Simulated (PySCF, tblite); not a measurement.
# C2H4OS: metal-cation adducts, part 3 of 4

tblite 0.8.0 and PySCF 2.14.0. Atoms count from 0. The steps go on from the part before.

## (22) Single point (C2H4AlOS+): PBE0-D3(BJ)/def2-TZVP

Geometry: PBE0-D3(BJ)/def2-SVP.

What the job is given:

```
{"job": {"kind": "sp", "xc": "PBE0", "basis": "def2-TZVP", "d3": "d3bj", "grid": 2}, "charge": 1, "multiplicity": 1}
C     -0.655799    -0.145609    -0.176638
C      0.646178     0.516529     0.054372
O      0.818187     1.737082    -0.175716
S      2.005340    -0.310234     0.721752
H     -1.368549     0.577731    -0.590214
H     -1.036320    -0.543365     0.778519
H     -0.543340    -1.002102    -0.860878
H      1.601872    -1.591209     0.568249
Al     2.375577     2.898851    -0.498583
```

Output:

```text
coarse grid: 8992 points
cycle   1  E = -793.8008683887  dE =  7.867e-01  |g| = 7.217e-01  |ddm| = 2.220e+00
cycle   2  E = -793.5034646519  dE =  2.974e-01  |g| = 1.453e+00  |ddm| = 1.164e+00
cycle   3  E = -793.8940096018  dE = -3.905e-01  |g| = 1.517e-01  |ddm| = 8.641e-01
cycle   4  E = -793.8983821359  dE = -4.373e-03  |g| = 7.447e-02  |ddm| = 1.660e-01
cycle   5  E = -793.8996029525  dE = -1.221e-03  |g| = 2.087e-02  |ddm| = 5.736e-02
cycle   6  E = -793.8997014250  dE = -9.847e-05  |g| = 5.414e-03  |ddm| = 1.651e-02
cycle   7  E = -793.8997092003  dE = -7.775e-06  |g| = 1.043e-03  |ddm| = 4.974e-03
final grid: 78752 points
cycle   8  E = -793.8967864850  dE = -2.717e-05  |g| = 1.115e-02  |ddm| = 3.793e-02
cycle   9  E = -793.8967516100  dE =  3.488e-05  |g| = 1.728e-02  |ddm| = 1.535e-02
cycle  10  E = -793.8968083671  dE = -5.676e-05  |g| = 2.438e-03  |ddm| = 9.775e-03
cycle  11  E = -793.8968094480  dE = -1.081e-06  |g| = 4.566e-04  |ddm| = 1.742e-03
cycle  12  E = -793.8968094993  dE = -5.133e-08  |g| = 1.802e-04  |ddm| = 4.449e-04
cycle  13  E = -793.8968095070  dE = -7.624e-09  |g| = 3.881e-05  |ddm| = 1.384e-04
converged SCF energy = -793.8968095070
```

Wall time 5.5 s (1 thread of Arm Neoverse V2, shared host); peak memory 0.64 GiB.

## (23) Geometry optimisation with GFN2-xTB

This step treats C₂H₄NaOS+, `CC(=O)S.[Na+]`.

What the job is given:

```
{"job": {"kind": "relax", "xc": "GFN2-xTB", "basis": "xTB"}, "charge": 1, "multiplicity": 1}
C     -0.718800    -0.419900     0.008800
C      0.107400     0.826100    -0.170700
O     -0.291600     1.902300    -0.382900
S      1.894000     0.608100     0.015400
H     -1.790600    -0.131300    -0.097800
H     -0.594600    -0.861200     0.999700
H     -0.463700    -1.162200    -0.750900
H      1.892600    -0.725600     0.282400
Na     0.334300     2.141600     1.968500
```

Output:

```text
step      E/eV     max force
  0    -366.38054    3.037
  1    -366.37228    3.141
  2    -366.45002    0.796
  3    -366.46027    0.448
  4    -366.47487    0.705
  5    -366.51575    1.154
  6    -366.57499    0.935
  7    -366.61196    1.011
  8    -366.66816    0.599
  9    -366.71330    0.445
 10    -366.72900    0.404
 11    -366.75586    0.464
 12    -366.78680    0.653
 13    -366.82796    0.772
 14    -366.88653    0.833
 15    -366.93789    1.094
 16    -366.98090    1.364
 17    -367.03091    0.908
 18    -367.06188    0.509
 19    -367.07098    0.284
 20    -367.07504    0.195
 21    -367.07859    0.177
 22    -367.08375    0.265
 23    -367.08823    0.246
 24    -367.09303    0.203
 25    -367.09845    0.280
 26    -367.10598    0.433
 27    -367.11366    0.436
 28    -367.11974    0.266
 29    -367.12420    0.200
 30    -367.12926    0.171
 31    -367.13172    0.151
 32    -367.13239    0.108
 33    -367.13356    0.096
 34    -367.13482    0.082
 35    -367.13568    0.084
 36    -367.13611    0.078
 37    -367.13680    0.087
 38    -367.13750    0.109
 39    -367.13822    0.099
 40    -367.13883    0.132
 41    -367.13959    0.145
 42    -367.14085    0.174
 43    -367.14267    0.226
 44    -367.14454    0.214
 45    -367.14617    0.165
 46    -367.14817    0.176
 47    -367.15004    0.178
 48    -367.15137    0.134
 49    -367.15223    0.088
 50    -367.15259    0.075
 51    -367.15296    0.063
 52    -367.15343    0.083
 53    -367.15394    0.076
 54    -367.15437    0.079
 55    -367.15474    0.099
 56    -367.15509    0.078
 57    -367.15548    0.066
 58    -367.15574    0.039
 59    -367.15590    0.034
 60    -367.15602    0.032
 61    -367.15615    0.032
 62    -367.15625    0.024
 63    -367.15631    0.021
 64    -367.15635    0.020
 65    -367.15637    0.016
 66    -367.15640    0.016
 67    -367.15645    0.018
 68    -367.15649    0.026
 69    -367.15653    0.031
 70    -367.15659    0.034
 71    -367.15672    0.037
 72    -367.15698    0.037
 73    -367.15741    0.037
 74    -367.15782    0.032
 75    -367.15802    0.024
 76    -367.15809    0.026
 77    -367.15814    0.026
 78    -367.15821    0.024
 79    -367.15833    0.031
 80    -367.15849    0.038
 81    -367.15869    0.048
 82    -367.15884    0.040
 83    -367.15896    0.023
 84    -367.15900    0.009
```

Along the way: (not every step is listed) (the energy doesn't fall at every step)

```csv
step,energy from step 0 (eV),largest force (eV/Å)
0,0.0000,3.0375
1,0.0083,3.1406
2,-0.0695,0.7959
3,-0.0797,0.4483
4,-0.0943,0.7046
5,-0.1352,1.1537
6,-0.1945,0.9351
7,-0.2314,1.0111
8,-0.2876,0.5987
15,-0.5573,1.0945
22,-0.7032,0.2647
29,-0.7437,0.2004
36,-0.7556,0.0776
43,-0.7621,0.2259
50,-0.7720,0.0753
57,-0.7749,0.0663
64,-0.7758,0.0195
71,-0.7762,0.0366
78,-0.7777,0.0236
79,-0.7778,0.0314
80,-0.7779,0.0385
81,-0.7781,0.0479
82,-0.7783,0.0399
83,-0.7784,0.0228
84,-0.7785,0.0086
```

Distances of close pairs at the start and the end, largest changes first:

```csv
bond,before (Å),after (Å),change (Å)
S3–Na8,2.932,4.171,+1.238
C1–Na8,2.522,3.154,+0.632
O2–Na8,2.445,1.929,-0.516
C1–S3,1.809,1.737,-0.073
C1–O2,1.167,1.230,+0.063
C0–H4,1.115,1.089,-0.026
S3–H7,1.360,1.335,-0.025
C0–C1,1.506,1.487,-0.018
```

The final coordinates are the input of the step that follows.

## (24) Harmonic vibrations with GFN2-xTB

What the job is given:

```
{"job": {"kind": "ir", "xc": "GFN2-xTB", "basis": "xTB"}, "charge": 1, "multiplicity": 1}
C     -0.697855    -0.467392    -0.045169
C      0.305497     0.567445     0.321633
O      0.009080     1.707259     0.677823
S      1.988927     0.147277     0.245223
H     -1.702768    -0.057004     0.046433
H     -0.604970    -1.334233     0.608219
H     -0.540175    -0.804104    -1.068999
H      1.840041    -1.114050    -0.166139
Na    -0.228671     3.532627     1.253591
```

Output:

```text
mode    cm-1     km/mol
  1      57.2     23.56
  2     100.1     48.56
  3     126.2      0.60
  4     229.6     29.60
  5     360.2     34.60
  6     361.3      4.33
  7     448.9      8.63
  8     506.7      1.19
  9     695.7     26.35
 10     844.6     24.35
 11     978.6     21.92
 12     998.9     28.16
 13    1124.4    185.24
 14    1361.0     63.52
 15    1421.6     22.51
 16    1421.9     27.65
 17    1620.2    565.74
 18    2413.9     55.10
 19    3010.2      1.58
 20    3020.7     11.45
 21    3027.1      1.30
ZPE 144.324  H(298)-E 165.384  G(298)-E 61.726 kJ/mol  S 347.67 J/(mol K)
```

Which atoms move in the most intense modes:

```csv
cm⁻¹,km/mol,atoms
100,48.6,"O2 54 %, Na8 16 %"
230,29.6,"Na8 66 %, C0 14 %"
360,34.6,H7 83 %
999,28.2,"C0 23 %, H6 17 %, H5 15 %, H4 15 %"
1124,185.2,"C1 55 %, H4 21 %, C0 18 %"
1361,63.5,"H5 35 %, H6 35 %, C0 17 %, H4 13 %"
1620,565.7,"C1 61 %, O2 36 %"
2414,55.1,H7 97 %
```

## (25) Relaxing the molecule at PBE0-D3(BJ)/def2-SVP

This step treats C₂H₄NaOS+, `CC(=O)S.[Na+]`.

Settings changed since step 24:

```diff
@@ -1,2 +1,2 @@
-{"job": {"kind": "ir", "xc": "GFN2-xTB", "basis": "xTB"}, "charge": 1, "multiplicity": 1}
+{"job": {"xc": "PBE0", "basis": "def2-SVP", "d3": "d3bj", "grid": 1, "kind": "geom"}, "charge": 1, "multiplicity": 1}
 C     -0.697855    -0.467392    -0.045169
```

Output:

```text
step   0  E = -713.46298016  max force = 0.029689
step   1  E = -713.46691778  max force = 0.008692
step   2  E = -713.46792142  max force = 0.004489
step   3  E = -713.46816268  max force = 0.002568
step   4  E = -713.46821515  max force = 0.000351
step   5  E = -713.46821733  max force = 0.000079
optimisation converged
```

Run time: 14 s. Hardware: 1 thread of Arm Neoverse V2, shared host.

Relaxation path:

```csv
step,energy from step 0 (eV),largest force component (eV/Å)
0,0.0000,1.5267
1,-0.1071,0.4470
2,-0.1345,0.2308
3,-0.1410,0.1321
4,-0.1425,0.0180
5,-0.1425,0.0041
```

Close pairs (by a distance rule), those that changed most:

```csv
bond,before (Å),after (Å),change (Å)
O2–Na8,1.929,2.122,+0.193
S3–H7,1.335,1.351,+0.016
C1–S3,1.737,1.750,+0.013
C0–H6,1.089,1.101,+0.012
C0–H5,1.089,1.101,+0.011
C0–H4,1.089,1.097,+0.008
C0–C1,1.487,1.495,+0.007
C1–O2,1.230,1.227,-0.004
```

The next job starts from the end point, and lists it.

```csv
at the end point,value
point group (found at 0.08 Å tolerance),Cs
"rotational constants (GHz, main isotopes)","5.531, 1.746, 1.338"
```

## (26) Single point (C₂H₄NaOS+): PBE0-D3(BJ)/def2-TZVP

Geometry: PBE0-D3(BJ)/def2-SVP.

What the job is given:

```
{"job": {"kind": "sp", "xc": "PBE0", "basis": "def2-TZVP", "d3": "d3bj", "grid": 2}, "charge": 1, "multiplicity": 1}
C     -0.706233    -0.490314    -0.060340
C      0.303280     0.544842     0.317845
O     -0.011606     1.676186     0.672400
S      2.008268     0.153782     0.261712
H     -1.715074    -0.069889     0.032261
H     -0.611840    -1.371490     0.592811
H     -0.539574    -0.826785    -1.095187
H      1.885285    -1.124633    -0.158225
Na    -0.243127     3.686995     1.308846
```

Output:

```text
coarse grid: 8992 points
cycle   1  E = -713.7177328607  dE =  6.886e-01  |g| = 7.991e-01  |ddm| = 2.241e+00
cycle   2  E = -713.2792552313  dE =  4.385e-01  |g| = 1.702e+00  |ddm| = 1.399e+00
cycle   3  E = -713.8309798915  dE = -5.517e-01  |g| = 1.390e-01  |ddm| = 1.172e+00
cycle   4  E = -713.8347563699  dE = -3.776e-03  |g| = 7.037e-02  |ddm| = 1.516e-01
cycle   5  E = -713.8357962857  dE = -1.040e-03  |g| = 1.809e-02  |ddm| = 5.120e-02
cycle   6  E = -713.8358683489  dE = -7.206e-05  |g| = 5.877e-03  |ddm| = 1.500e-02
cycle   7  E = -713.8358776518  dE = -9.303e-06  |g| = 1.179e-03  |ddm| = 5.261e-03
final grid: 78176 points
cycle   8  E = -713.8357676557  dE = -3.535e-05  |g| = 1.228e-02  |ddm| = 3.903e-02
cycle   9  E = -713.8357196930  dE =  4.796e-05  |g| = 1.994e-02  |ddm| = 1.661e-02
cycle  10  E = -713.8357936941  dE = -7.400e-05  |g| = 2.705e-03  |ddm| = 1.094e-02
cycle  11  E = -713.8357950415  dE = -1.347e-06  |g| = 4.854e-04  |ddm| = 2.005e-03
cycle  12  E = -713.8357951001  dE = -5.855e-08  |g| = 1.634e-04  |ddm| = 4.725e-04
cycle  13  E = -713.8357951065  dE = -6.364e-09  |g| = 4.124e-05  |ddm| = 1.291e-04
converged SCF energy = -713.8357951065
```

Run time: 5 s. Hardware: 1 thread of Arm Neoverse V2, shared host; peak memory 0.63 GiB.

## (27) Metal-cation adducts: PBE0-D3(BJ)/def2-TZVP

This step combines the energies above: geometries from PBE0-D3(BJ)/def2-SVP, zero-point and thermal terms from GFN2-xTB.

What the job is given:

```
{"job": {"kind": "mc", "partners": ["Ag+", "Al+", "Na+"], "geom": {"xc": "PBE0", "basis": "def2-SVP", "d3": "d3bj", "grid": 1}, "level": {"xc": "PBE0", "basis": "def2-TZVP", "d3": "d3bj"}}, "charge": 0, "multiplicity": 1}
C     -0.735089    -0.413809     0.014058
C      0.118171     0.817481    -0.147644
O     -0.309092     1.909865    -0.386047
S      1.896530     0.593507     0.036051
H     -1.787375    -0.127479    -0.109140
H     -0.583589    -0.859504     1.008434
H     -0.464079    -1.168019    -0.739883
H      1.881180    -0.734602     0.277398
```

Output (the driver's rows laid out field by field):

```text
metal-cation adducts, PBE0-D3(BJ)/def2-TZVP // PBE0-D3(BJ)/def2-SVP

row 1
  formula                 C2H4AgOS
  charge                  1
  multiplicity            1
  smiles                  CC(=O)S.[Ag+]
  kept                    yes
  pieces                  1
  point_group             C1
  partner                 Ag+
  start_atom              1
  bound_to                2 O 2.178
  nearest                 2 O 2.178
  parent_bonds_kept       yes
  electronic              170.42
  enthalpy                170.26
  free_energy             139.57

row 2
  formula                 C2H4AgOS
  charge                  1
  multiplicity            1
  smiles                  CC(=O)S.[Ag+]
  kept                    yes
  pieces                  1
  point_group             C1
  partner                 Ag+
  start_atom              3
  bound_to                3 S 2.538
  nearest                 3 S 2.538
  parent_bonds_kept       yes
  electronic              170.47
  enthalpy                171.99
  free_energy             141.81

row 3
  formula                 C2H4AlOS
  charge                  1
  multiplicity            1
  smiles                  CC(=O)S.[Al+]
  kept                    yes
  pieces                  1
  point_group             C1
  partner                 Al+
  start_atom              1
  bound_to                2 O 1.896
  nearest                 2 O 1.896
  parent_bonds_kept       yes
  faults                  imaginary_mode
  electronic              192.38
  enthalpy                192.22
  free_energy             160.06
  partner_charge          0.668

row 4
  formula                 C2H4AlOS
  charge                  1
  multiplicity            1
  smiles                  CC(=O)S.[Al+]
  kept                    yes
  pieces                  1
  point_group             C1
  partner                 Al+
  start_atom              3
  bound_to                2 O 1.97
  nearest                 2 O 1.97
  parent_bonds_kept       yes
  faults                  geometry_not_converged thermal_terms_from_another_structure
  electronic              180.69
  enthalpy                182.77
  free_energy             156.02
  partner_charge          0.684

row 5
  formula                 C2H4NaOS
  charge                  1
  multiplicity            1
  smiles                  CC(=O)S.[Na+]
  kept                    yes
  pieces                  1
  point_group             Cs
  partner                 Na+
  start_atom              1
  bound_to                2 O 2.122
  nearest                 2 O 2.122
  parent_bonds_kept       yes
  electronic              136.12
  enthalpy                135.31
  free_energy             105.52
  partner_charge          0.939
```

It took 4.7 min on 1 thread of Arm Neoverse V2, shared host.

Some single points behind these values are not shown above.

Energy given off on binding (kJ/mol, gas phase, 298 K for the thermal columns):

```csv
partner,nearest atom,electronic,enthalpy,free energy
Ag+ at O2,"O2, 2.18 Å",170.4,170.3,139.6
Ag+ at S3,"S3, 2.54 Å",170.5,172.0,141.8
Al+ at O2,"O2, 1.90 Å",192.4,192.2,160.1
Al+ at O2,"O2, 1.97 Å",180.7,182.8,156.0
Na+,"O2, 2.12 Å",136.1,135.3,105.5
```

The driver flags rows whose values are rough: an imaginary mode (Al+); thermal terms taken from another structure (Al+); a geometry that did not converge (Al+).

## (28) Single point (C2H4OS): OPBE/def2-SVP

Geometry: PBE0-D3(BJ)/def2-SVP.

What the job is given:

```
{"job": {"kind": "sp", "xc": "OPBE", "basis": "def2-SVP", "grid": 2}, "charge": 0, "multiplicity": 1}
C     -0.735089    -0.413809     0.014058
C      0.118171     0.817481    -0.147644
O     -0.309092     1.909865    -0.386047
S      1.896530     0.593507     0.036051
H     -1.787375    -0.127479    -0.109140
H     -0.583589    -0.859504     1.008434
H     -0.464079    -1.168019    -0.739883
H      1.881180    -0.734602     0.277398
```

Output:

```text
coarse grid: 7368 points
cycle   1  E = -551.4944788330  dE =  4.018e-01  |g| = 8.028e-01  |ddm| = 2.958e+00
cycle   2  E = -550.1617275539  dE =  1.333e+00  |g| = 2.515e+00  |ddm| = 4.706e+00
cycle   3  E = -551.6150725182  dE = -1.453e+00  |g| = 2.378e-01  |ddm| = 4.227e+00
cycle   4  E = -551.6266677077  dE = -1.160e-02  |g| = 1.448e-01  |ddm| = 5.048e-01
cycle   5  E = -551.6318939582  dE = -5.226e-03  |g| = 4.068e-02  |ddm| = 1.893e-01
cycle   6  E = -551.6322815373  dE = -3.876e-04  |g| = 1.319e-02  |ddm| = 5.851e-02
cycle   7  E = -551.6323370157  dE = -5.548e-05  |g| = 3.439e-03  |ddm| = 2.188e-02
cycle   8  E = -551.6323397407  dE = -2.725e-06  |g| = 7.264e-04  |ddm| = 4.893e-03
final grid: 66864 points
cycle   9  E = -551.7102606925  dE =  6.237e-05  |g| = 2.692e-02  |ddm| = 4.842e-02
cycle  10  E = -551.7093471736  dE =  9.135e-04  |g| = 7.224e-02  |ddm| = 9.038e-02
cycle  11  E = -551.7103905098  dE = -1.043e-03  |g| = 7.564e-03  |ddm| = 7.130e-02
cycle  12  E = -551.7104065315  dE = -1.602e-05  |g| = 1.646e-03  |ddm| = 1.239e-02
cycle  13  E = -551.7104073204  dE = -7.889e-07  |g| = 2.637e-04  |ddm| = 2.292e-03
cycle  14  E = -551.7104073414  dE = -2.094e-08  |g| = 6.626e-05  |ddm| = 5.177e-04
cycle  15  E = -551.7104073426  dE = -1.242e-09  |g| = 1.273e-05  |ddm| = 7.839e-05
converged SCF energy = -551.7104073426
```

Wall time 2.6 s (1 thread of Arm Neoverse V2, shared host).

## (29) Single point (C2H4AgOS+): OPBE/def2-SVP

Geometry: PBE0-D3(BJ)/def2-SVP.

What the job is given:

```
{"job": {"kind": "sp", "xc": "OPBE", "basis": "def2-SVP", "grid": 2}, "charge": 1, "multiplicity": 1}
C     -0.802994    -0.517430    -0.171483
C      0.110589     0.564031     0.289514
O     -0.296359     1.715747     0.458194
S      1.801141     0.248603     0.591237
H     -1.831399    -0.136418    -0.190494
H     -0.735321    -1.396170     0.486639
H     -0.511515    -0.834690    -1.185927
H      1.828428    -1.071558     0.302278
Ag     0.788422     3.489627     1.106573
```

Output:

```text
coarse grid: 39952 points
cycle   1  E = -696.2779890219  dE = -9.296e+00  |g| = 2.295e+00  |ddm| = 6.325e+00
cycle   2  E = -646.0800165781  dE =  5.020e+01  |g| = 8.818e+00  |ddm| = 2.850e+01
cycle   3  E = -698.4475190738  dE = -5.237e+01  |g| = 1.033e+00  |ddm| = 2.753e+01
cycle   4  E = -698.5449812507  dE = -9.746e-02  |g| = 7.904e-01  |ddm| = 1.514e+00
cycle   5  E = -698.6989024514  dE = -1.539e-01  |g| = 2.855e-01  |ddm| = 1.040e+00
cycle   6  E = -698.7102995636  dE = -1.140e-02  |g| = 2.248e-01  |ddm| = 5.768e-01
cycle   7  E = -698.7227347511  dE = -1.244e-02  |g| = 3.187e-02  |ddm| = 2.630e-01
cycle   8  E = -698.7229746624  dE = -2.399e-04  |g| = 1.586e-02  |ddm| = 7.025e-02
cycle   9  E = -698.7230385708  dE = -6.391e-05  |g| = 6.366e-03  |ddm| = 2.445e-02
cycle  10  E = -698.7230492182  dE = -1.065e-05  |g| = 7.682e-04  |ddm| = 6.754e-03
cycle  11  E = -698.7230493913  dE = -1.731e-07  |g| = 1.697e-04  |ddm| = 1.215e-03
final grid: 81304 points
cycle  12  E = -698.7230731147  dE = -4.789e-08  |g| = 2.448e-04  |ddm| = 1.612e-03
cycle  13  E = -698.7230730818  dE =  3.285e-08  |g| = 4.485e-04  |ddm| = 8.159e-04
cycle  14  E = -698.7230731231  dE = -4.129e-08  |g| = 1.735e-04  |ddm| = 6.325e-04
cycle  15  E = -698.7230731305  dE = -7.411e-09  |g| = 1.560e-05  |ddm| = 1.859e-04
converged SCF energy = -698.7230731305
```

Wall time 6.7 s (1 thread of Arm Neoverse V2, shared host).

## (30) Single point (Ag+): OPBE/def2-SVP

Geometry: atom.

What the job is given:

```
{"job": {"kind": "sp", "xc": "OPBE", "basis": "def2-SVP", "grid": 2}, "charge": 1, "multiplicity": 1}
Ag     0.000000     0.000000     0.000000
```

Output:

```text
coarse grid: 8208 points
cycle   1  E = -146.5122771085  dE = -1.161e+01  |g| = 1.235e+00  |ddm| = 2.774e+00
cycle   2  E = -144.5511556658  dE =  1.961e+00  |g| = 3.114e+00  |ddm| = 3.999e+00
cycle   3  E = -146.9540778412  dE = -2.403e+00  |g| = 8.926e-02  |ddm| = 3.159e+00
cycle   4  E = -146.9559384380  dE = -1.861e-03  |g| = 1.105e-02  |ddm| = 1.109e-01
cycle   5  E = -146.9559636404  dE = -2.520e-05  |g| = 1.201e-03  |ddm| = 1.144e-02
cycle   6  E = -146.9559639686  dE = -3.282e-07  |g| = 1.290e-04  |ddm| = 1.037e-03
final grid: 14440 points
cycle   7  E = -146.9559636947  dE =  1.273e-09  |g| = 1.439e-04  |ddm| = 2.450e-04
cycle   8  E = -146.9559636929  dE =  1.828e-09  |g| = 1.689e-04  |ddm| = 2.843e-04
cycle   9  E = -146.9559636995  dE = -6.626e-09  |g| = 2.173e-07  |ddm| = 1.537e-04
converged SCF energy = -146.9559636995
```

It took 0.18 s on 1 thread of Arm Neoverse V2, shared host.

## (31) Single point (C₂H₄AgOS+): OPBE/def2-SVP

Geometry: PBE0-D3(BJ)/def2-SVP.

What the job is given:

```
{"job": {"kind": "sp", "xc": "OPBE", "basis": "def2-SVP", "grid": 2}, "charge": 1, "multiplicity": 1}
C     -0.789944    -0.192218    -0.139517
C      0.399962     0.688748    -0.167340
O      0.443658     1.879479    -0.197761
S      2.076592    -0.192579    -0.270196
H     -1.689374     0.419996     0.005307
H     -0.702823    -0.949432     0.654052
H     -0.851755    -0.734044    -1.097879
H      2.032586    -0.783282     0.949002
Ag     3.088336     2.108062     0.080387
```

Output:

```text
coarse grid: 39952 points
cycle   1  E = -696.3189513983  dE = -9.357e+00  |g| = 2.414e+00  |ddm| = 6.316e+00
cycle   2  E = -652.2134130549  dE =  4.411e+01  |g| = 8.707e+00  |ddm| = 2.053e+01
cycle   3  E = -698.6293245653  dE = -4.642e+01  |g| = 6.096e-01  |ddm| = 1.933e+01
cycle   4  E = -698.6525950312  dE = -2.327e-02  |g| = 5.181e-01  |ddm| = 9.501e-01
cycle   5  E = -698.7121466756  dE = -5.955e-02  |g| = 2.039e-01  |ddm| = 7.004e-01
cycle   6  E = -698.7169502398  dE = -4.804e-03  |g| = 1.420e-01  |ddm| = 3.338e-01
cycle   7  E = -698.7216551597  dE = -4.705e-03  |g| = 2.154e-02  |ddm| = 1.731e-01
cycle   8  E = -698.7217960172  dE = -1.409e-04  |g| = 5.240e-03  |ddm| = 3.397e-02
cycle   9  E = -698.7218030490  dE = -7.032e-06  |g| = 2.200e-03  |ddm| = 9.159e-03
final grid: 81304 points
cycle  10  E = -698.7219013688  dE =  3.679e-06  |g| = 4.201e-03  |ddm| = 8.368e-03
cycle  11  E = -698.7218864191  dE =  1.495e-05  |g| = 8.331e-03  |ddm| = 1.580e-02
cycle  12  E = -698.7219064955  dE = -2.008e-05  |g| = 6.042e-04  |ddm| = 1.029e-02
cycle  13  E = -698.7219065767  dE = -8.120e-08  |g| = 1.862e-04  |ddm| = 7.196e-04
cycle  14  E = -698.7219065853  dE = -8.593e-09  |g| = 2.426e-05  |ddm| = 2.348e-04
converged SCF energy = -698.7219065853
```

Wall time 6.4 s (1 thread of Arm Neoverse V2, shared host).

(Part 3 of 4 ends here.)
